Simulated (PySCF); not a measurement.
Gas-phase reaction: 3 CF + 3 CH₃ = C₂HF₃ + C₄H₈ (trans-2-butene)

Computed with PySCF (xtb for GFN2) and rigid-rotor harmonic-oscillator thermochemistry at 1 bar. † marks an energy on the PBE0/def2-TZVP geometry and frequencies; other levels use their own. Open shells (unrestricted): CF (multiplicity 2), CH₃ (multiplicity 2); the rest are closed-shell singlets. GFN2 has no spin-polarisation term. Spin-orbit splitting is ignored; it lowers the true energy and changes the entropy of CF. B3LYP is the form with VWN-RPA correlation.

GFN2-xTB gives ΔH°(298 K) = -2313 kJ.

Q: What do PBE/def2-SVP, PBE0/def2-QZVP†, B3LYP/def2-TZVP† give?

A: PBE/def2-SVP: -1781 kJ; PBE0/def2-QZVP†: -1693 kJ; B3LYP/def2-TZVP†: -1609 kJ. For scale, ΔH°(298 K) is -2313 kJ at this level, -1680 kJ at ωB97M-V/def2-TZVP†, and runs from -2313 to -1188 kJ over the 19 levels computed († marks an energy on the PBE0/def2-TZVP geometry).
